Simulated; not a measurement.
Input (X2C-CCSD(T)/cc-pVTZ-DK):

Input:
```yaml
crystal:
  periodic: [false, false, false]
  atoms:
    - {symbol: C, position_ang: [-0.00108478, 0.01125913, 0.11444147]}
    - {symbol: C, position_ang: [-0.01259876, 0.13076463, 1.32913478]}
    - {symbol: C, position_ang: [0.01178222, -0.12228971, -1.24299295]}
    - {symbol: H, position_ang: [-0.02261568, 0.23473201, 2.38589352]}
    - {symbol: H, position_ang: [0.94544728, -0.15717806, -1.78780376]}
    - {symbol: H, position_ang: [-0.91142373, -0.19595820, -1.80158956]}
basis:
  gaussian:
    orbitals: cc-pVTZ-DK
magnetization: {spin_polarized: true, initial_magnetization: 1}
correlation: {method: ccsd_t, electrons: outside_noble_gas}
```

End of the output:

```
integrals: 0.39 GiB planned
751 factors; integrals over basis functions are off by at most 1.2e-3 eV
mean field: 0.31 GiB planned
mean field evaluation 1: about -3136.2962 eV, gradient 1.7e1 eV
mean field evaluation 2: about -3136.3005 eV, gradient 1.7e1 eV
mean field evaluation 4: about -3138.3029 eV, gradient 2.9e0 eV
mean field evaluation 8: about -3138.4656 eV, gradient 4.4e-1 eV
mean field evaluation 16: about -3138.4897 eV, gradient 1.4e-6 eV
mean field evaluation 32: about -3127.5622 eV, gradient 9.2e0 eV
mean field evaluation 64: about -3135.0800 eV, gradient 1.4e-1 eV
mean field -3138.48974374 eV, -115.3373707378 hartree, gradient 1.5e-6 eV, S^2 0.959017; 1 other end points of the search recorded, 0 dependent functions left out
determinant -3138.48974374 eV, -115.3373707378 hartree, with singles and doubles -3151.20005385 eV, -115.8044660189 hartree
determinant -3135.08215893 eV, -115.2121443057 hartree, with singles and doubles -3147.74555885 eV, -115.6775156691 hartree
3 core orbitals not correlated
reference -3138.48974374 eV, -115.3373707378 hartree; 8, 7 occupied and 121, 122 virtual orbitals, 751 factors
second order -11.60746771 eV of doubles, -0.00000000 eV of singles
coupled cluster: 0.83 GiB planned
cycle   1  -12.54186808 eV  change    -1.1e0 eV  update   2.4e-2
cycle   2  -12.57899961 eV  change   -3.7e-2 eV  update   5.7e-3
cycle   3  -12.57676447 eV  change    2.2e-3 eV  update   2.6e-3
cycle   4  -12.58062920 eV  change   -3.9e-3 eV  update   1.2e-3
cycle   5  -12.58183393 eV  change   -1.2e-3 eV  update   5.5e-4
cycle   6  -12.58257581 eV  change   -7.4e-4 eV  update   1.9e-4
cycle   7  -12.58279983 eV  change   -2.2e-4 eV  update   6.7e-5
cycle   8  -12.58283757 eV  change   -3.8e-5 eV  update   3.1e-5
cycle   9  -12.58283958 eV  change   -2.0e-6 eV  update   1.5e-5
coupled cluster: 0.83 GiB planned
perturbative correction -0.61065160 eV, -0.0224410322 hartree
Total energy: -3151.68323492 eV, -115.8222225958 hartree
Relativity: scalar
```

The determinant is spin-contaminated: <S^2> is 0.96 against 0.75 for a pure state.
